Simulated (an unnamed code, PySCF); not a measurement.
Gas-phase reaction (SMILES): NCCN + 3 [H][H] (H2) → 2 C (CH4) + 2 N (NH3); energy of full hydrogenation.

Structures are relaxed separately at B3LYP-D3(BJ)/def2-TZVP in the unnamed code, one conformer each, not searched for the lowest. Correlated levels leave the core frozen unless marked. No spin-orbit coupling. Non-relativistic. Basis-set limits of correlation are two-point, X^-3; Hartree-Fock from the larger set. [CCSD(T)-MP2]/basis is that difference in the basis named. Thermal terms are rigid-rotor harmonic-oscillator values from B3LYP-D3(BJ) frequencies (unnamed code or PySCF) at 298.15 K and 1 atm. 1 Eh = 627.5095 kcal/mol.

| species | E, RI-MP2/CBS(aug-cc-pVTZ,aug-cc-pVQZ)+[CCSD(T)-MP2]/aug-cc-pVTZ (unnamed code) (Eh) | E, wB97M-V/def2-TZVPD (unnamed code) (Eh) | H - E (Eh) | G - E (Eh) |
|---|---|---|---|---|
| NCCN | -190.31003 | -190.49897 | 0.11672 | 0.08300 |
| [H][H] (H2) | -1.17524 | -1.16077 | 0.01336 | -0.00144 |
| C (CH4) | -40.46129 | -40.49098 | 0.04840 | 0.02728 |
| N (NH3) | -56.50756 | -56.55014 | 0.03799 | 0.01614 |

**Question.** Work out ΔE and ΔH, ΔG, ΔS and the equilibrium constant at 298.15 K at the first level, then ΔH at the second.

**Answer.** 
1. ΔE = [2×(-40.46129) + 2×(-56.50756)] - [(-190.31003) + 3×(-1.17524)] = -0.10195 Eh = -64.0 kcal/mol at RI-MP2/CBS(aug-cc-pVTZ,aug-cc-pVQZ)+[CCSD(T)-MP2]/aug-cc-pVTZ.
2. The terms H - E add up to 0.01598 Eh, so ΔH = (-0.10195 + (0.01598))×627.5095 = -53.9 kcal/mol.
3. The terms G - E add up to 0.00816 Eh, so ΔG = -58.9 kcal/mol, and ΔS = (0.01598 - (0.00816))×627509.5/298.15 = 16.5 cal/(mol K).
4. log10 K = -ΔG/(RT ln 10) = 43.2, with RT ln 10 = 1.3642 kcal/mol.
5. At wB97M-V/def2-TZVPD the same steps give ΔE = -63.4 and ΔH = -53.3 kcal/mol, a shift of +0.6 from the first level.
6. Tabulated enthalpies of formation (NCCN -4.3 kcal/mol, CRC Handbook; [H][H] (H2) 0.0 kcal/mol, zero by definition; C (CH4) -17.8 kcal/mol, ATcT 1.112; N (NH3) -10.9 kcal/mol, ATcT 1.112) give ΔH = -53.1, so the errors are -0.8 and -0.2 kcal/mol; the tables hold anharmonic motion, scalar relativity, and any other conformers, which both levels lack, and core correlation, which the frozen-core level lacks. G2/97 and CRC values are older and not checked against later work.
